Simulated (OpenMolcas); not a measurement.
**singlet BH3: levels of theory compared**

We compute a comparison of 6 runs (B3LYP/3-21G, PBE/3-21G, PBE0/3-21G, SVWN5/3-21G, r2SCAN/3-21G, MP2/3-21G) of singlet BH3. 

The calculation is run with OpenMolcas 26.06.

1 further run of the same task is left out (set aside as unsound or not needed).

## 1. Starting point

BH3 has 4 atoms, charge 0, and is taken as a singlet. As SMILES of the parent species, `[BH3-]`. The shape is that of a GFN2-xTB optimisation. That shape belongs to the parent species and isn't relaxed for this state.

Bond lengths: B1–H2 1.254 Å, B1–H3 1.254 Å, B1–H4 1.254 Å. Angles: H2–B1–H3 111.5°, H2–B1–H4 111.5°, H3–B1–H4 111.5°.

## 2. A single-point energy at B3LYP/3-21G (run 1)

Input file coord.xyz:

```xyz
4

B      0.150430    -0.037330    -0.233800
H      0.917080     0.452560     0.628490
H     -0.279230    -1.161080     0.118390
H     -0.788270     0.745860    -0.513080
```

Input file calc.inp:

```
>>> EXPORT MOLCAS_PRINT=2

&GATEWAY
  BasLib
  $CurrDir
  Coord
  coord.xyz
  Basis
  3-21G
  Group
  NoSym

&SEWARD
  GridInput
  Grid=UltraFine
  End of Grid

&SCF
  KSDFT
  B3LYP
  Thresholds
  1e-10 1e-07 1e-07 1e-05
  PrOrbitals
  1 1
```

The basis set 3-21G is read from a file made from the Basis Set Exchange's data (not shown).

Command:

```
$ export MOLCAS_MEM=1860
$ pymolcas calc.inp > calc.log
```

The program printed:

```text
--- Start Module: gateway ---
[...]
--- Stop Module: gateway /rc=_RC_ALL_IS_WELL_ ---
--- Start Module: seward ---
[...]
      Basis functions           15
--- Stop Module: seward /rc=_RC_ALL_IS_WELL_ ---
--- Start Module: scf ---
[...]
       Convergence after   9 Iterations
[...]
::    Total KS-DFT energy                             -26.4312032255
[...]
      Total spin, S                                     0.0000000000
[...]
      Total electronic charge=    8.000000
      Total            charge=   -0.000000
[...]
      Dipole Moment (debye):
      Origin of the operator (angstrom)=    0.1072   -0.0266   -0.1666
                   X=  4.1512E-01               Y= -1.0338E-01               Z= -6.4530E-01           Total=  7.7422E-01
      Quadrupole Moment (debye*angstrom):
[...]
--- Stop Module: scf /rc=_RC_ALL_IS_WELL_ ---
[...]
```

It took 3.6 s on 1 thread of Arm Neoverse V1, shared host; peak memory 0.37 GiB.

## 3. A single-point energy at PBE/3-21G (run 2)

coord.xyz is that of step 2.

Input file calc.inp:

```
&GATEWAY
  BasLib=$CurrDir
  Coord=coord.xyz
  Basis=3-21G
  Group=NoSym

&SEWARD
  GridInput
  Grid=UltraFine
  End of Grid

&SCF
  KSDFT=PBE
  Thresholds=1e-10 1e-07 1e-07 1e-05
  PrOrbitals=1 1
```

The basis set 3-21G is read from a file made from the Basis Set Exchange's data (not shown).

Command:

```
$ export MOLCAS_MEM=1860
$ pymolcas calc.inp > calc.log
```

The program printed:

```text
--- Start Module: gateway ---
[...]
--- Stop Module: gateway /rc=_RC_ALL_IS_WELL_ ---
--- Start Module: seward ---
[...]
      Basis functions           15
--- Stop Module: seward /rc=_RC_ALL_IS_WELL_ ---
--- Start Module: scf ---
[...]
       Convergence after   9 Iterations
[...]
::    Total KS-DFT energy                             -26.3643353942
[...]
      Total spin, S                                     0.0000000000
[...]
      Total electronic charge=    8.000000
      Total            charge=   -0.000000
[...]
      Dipole Moment (debye):
      Origin of the operator (angstrom)=    0.1072   -0.0266   -0.1666
                   X=  3.8175E-01               Y= -9.5114E-02               Z= -5.9346E-01           Total=  7.1202E-01
      Quadrupole Moment (debye*angstrom):
[...]
--- Stop Module: scf /rc=_RC_ALL_IS_WELL_ ---
[...]
```

Run time: 3.3 s. Hardware: 1 thread of Arm Neoverse V1, shared host; peak memory 0.37 GiB.

Runs 3 to 5 aren't shown in full; the table further down has their settings and results.

## 4. The energy at MP2/3-21G (run 6)

coord.xyz is that of step 3.

Input file calc.input:

```
* BH3 MP2
&GATEWAY
BasLib = $CurrDir
Coord = coord.xyz
Basis = 3-21G
Group = NoSym
&SEWARD
&SCF
Thresholds = 1e-10 1e-07 1e-07 1e-05
PrOrbitals = 1 1
&MBPT2
Frozen = 1
```

The basis set 3-21G is read from a file made from the Basis Set Exchange's data (not shown).

Command:

```
$ export MOLCAS_MEM=1860
$ pymolcas calc.input > calc.log
```

The program printed:

```text
--- Start Module: gateway ---
[...]
--- Stop Module: gateway /rc=_RC_ALL_IS_WELL_ ---
[...]
      Basis functions           15
[...]
--- Start Module: scf ---
[...]
       Convergence after   9 Iterations
[...]
::    Total SCF energy                                -26.2021247579
[...]
      Total spin, S                                     0.0000000000
[...]
      Total electronic charge=    8.000000
      Total            charge=   -0.000000
[...]
      Dipole Moment (debye):
      Origin of the operator (angstrom)=    0.1072   -0.0266   -0.1666
                   X=  5.1841E-01               Y= -1.2901E-01               Z= -8.0581E-01           Total=  9.6681E-01
      Quadrupole Moment (debye*angstrom):
[...]
--- Stop Module: scf /rc=_RC_ALL_IS_WELL_ ---
--- Start Module: mbpt2 ---
[...]
WARNING!
Default frozen orbitals as non valence orbitals is overwritten by user input.
Default values:   1
[...]
       Reference weight ( Cref**2 )         =        0.97490
::    Total MBPT2 energy                              -26.2599419100
[...]
      Total MBPT2 calculations                           0.02      0.04
--- Stop Module: mbpt2 /rc=_RC_ALL_IS_WELL_ ---
[...]
```

Wall time 1.6 s (1 thread of Arm Neoverse V1, shared host); peak memory 0.37 GiB.

## 5. The series

```csv
run,level,integration grid,frozen core orbitals,energy (Eh),dipole moment (D) of the reference,HOMO energy (eV),LUMO energy (eV),wall time
1,B3LYP/3-21G,UltraFine,–,-26.431203,0.77,-9.24,-2.81,3.6 s
2,PBE/3-21G,UltraFine,–,-26.364335,0.71,-8.04,-3.67,3.3 s
3,PBE0/3-21G,UltraFine,–,-26.376090,0.77,-9.48,-2.59,3.6 s
4,SVWN5/3-21G,UltraFine,–,-26.086923,0.65,-8.01,-3.91,3 s
5,r2SCAN/3-21G,UltraFine,–,-26.395660,0.77,-8.44,-3.32,4.2 s
6,MP2/3-21G,–,1,-26.259942,0.97,-12.91,1.28,1.6 s
```

## 6. Summary of results

```
                                         quantity         value
                              run 6: total energy  -26.25994 Eh
        run 6: dipole moment (mean-field density)        0.97 D
       run 6: HOMO energy (Hartree–Fock orbitals)     -12.91 eV
       run 6: LUMO energy (Hartree–Fock orbitals)       1.28 eV
     run 6: HOMO–LUMO gap (Hartree–Fock orbitals)      14.18 eV
run 6: correlation energy (1 core orbital frozen)     -57.8 mEh
```

What this shows: Over runs 1, 2, 3, 4, 5 the dipole moment (its size) runs from 0.65 D (SVWN5/3-21G) to 0.77 D (B3LYP/3-21G). Over runs 1, 2, 3, 4, 5 the HOMO–LUMO gap runs from 4.10 eV (SVWN5/3-21G) to 6.89 eV (PBE0/3-21G). Totals of different functionals can't be ranked against each other. All runs together took 19 s, the longest 4.2 s.
